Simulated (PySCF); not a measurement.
**BSiH3 (SMILES B[SiH]): U-r2SCAN/STO-3G**

What is the vertical ionisation energy of BSiH3 at U-r2SCAN/STO-3G? Input form: a Python script.

Program for the calculation: PySCF 2.14.0.

8 further runs of the same task are left out: 8 set aside as unsound or not needed.

### Step 1. The system as given

The species is BSiH3 (5 atoms), meant as a triplet with charge 0. SMILES: `B[SiH]`. The shape is that of a GFN2-xTB optimisation.

Bond lengths: B1–Si2 1.878 Å, B1–H3 1.179 Å, B1–H4 1.176 Å, Si2–H5 1.476 Å. Angles: B1–Si2–H5 134.9°, Si2–B1–H3 120.6°, Si2–B1–H4 121.0°, H3–B1–H4 118.4°.

### Step 2. A single-point energy at U-r2SCAN/STO-3G

The input, calc.py:

```python
from pyscf import gto, dft

molecule = gto.Mole()
molecule.atom = [
    ('B', (-0.206730, -0.708170, 0.126670)),
    ('Si', (0.760780, 0.829450, -0.350440)),
    ('H', (-1.303690, -0.620750, 0.549520)),
    ('H', (0.263590, -1.779740, 0.010050)),
    ('H', (0.486040, 2.279200, -0.335800)),
]
molecule.basis = 'sto-3g'
molecule.spin = 2
molecule.verbose = 4
molecule.max_memory = 1860
molecule.build()

myscf = dft.UKS(molecule)
myscf.xc = 'r2scan'
myscf.grids.level = 5
myscf.conv_tol = 1e-10
myscf.kernel()
if not myscf.converged:
    myscf = myscf.newton().run(myscf.mo_coeff, myscf.mo_occ)

energy = myscf.e_tot
print('Final energy', energy)
```

On the command line:

```
$ OMP_NUM_THREADS=1 python calc.py
```

Log:

```text
PySCF version 2.14.0

[... 57 lines left out ...]
WARN: HOMO -0.117357751647121 >= LUMO -0.145145160651113
[... 42 lines left out ...]
converged SCF energy = -312.283257773761  <S^2> = 2.002272  2S+1 = 3.0015143
Final energy -312.2832577737609
```

It took 5.7 s on 1 thread of Arm Neoverse V1, shared host; peak memory 0.21 GiB.

### Step 3. The doublet cation

The input, geometry.xyz:

```xyz
5

B     -0.206730    -0.708170     0.126670
Si     0.760780     0.829450    -0.350440
H     -1.303690    -0.620750     0.549520
H      0.263590    -1.779740     0.010050
H      0.486040     2.279200    -0.335800
```

The input, run.py:

```python
from pyscf import gto, dft

system = gto.M(
    atom='geometry.xyz',
    charge=1,
    verbose=3,
    max_memory=1860,
    basis='sto-3g',
    spin=1,
)

myscf = dft.UKS(system, xc='r2scan')
myscf.grids.level = 5
myscf.conv_tol = 1e-10
myscf.kernel()
if not myscf.converged:
    myscf = myscf.newton().run(myscf.mo_coeff, myscf.mo_occ)

e_tot = myscf.e_tot
print('Final energy', e_tot)
```

On the command line:

```
$ OMP_NUM_THREADS=1 python run.py
```

Log:

```text
WARN: HOMO -0.145145160651111 >= LUMO -0.145145160651113

converged SCF energy = -312.039282966718  <S^2> = 0.75733047  2S+1 = 2.0073171
Final energy -312.03928296671756
```

Run time: 8.4 s. Hardware: 1 thread of Arm Neoverse V1, shared host; peak memory 0.21 GiB.

### Step 4. What came out

At U-r2SCAN/STO-3G:

```
                                          quantity          value
                       triplet BSiH3: total energy  -312.28326 Eh
                      triplet BSiH3: dipole moment         1.95 D
 triplet BSiH3: HOMO energy (highest over α and β)       -2.54 eV
  triplet BSiH3: LUMO energy (lowest over α and β)       -0.06 eV
                               triplet BSiH3: ⟨S²⟩          2.002
                      doublet cation: total energy  -312.03928 Eh
doublet cation: HOMO energy (highest over α and β)      -11.06 eV
 doublet cation: LUMO energy (lowest over α and β)      -10.43 eV
                              doublet cation: ⟨S²⟩          0.757
vertical ionisation energy (to the doublet cation)       6.639 eV
```

**Reading.** The vertical ionisation energy comes to 6.64 eV (641 kJ/mol). In a minimal basis such a difference can be off by several eV, whatever the method. Mulliken charges (triplet BSiH3) run from -0.12 on H5 to +0.34 on Si2; they depend strongly on the basis. Mulliken charges (doublet cation) run from +0.02 on B1 to +0.81 on Si2.
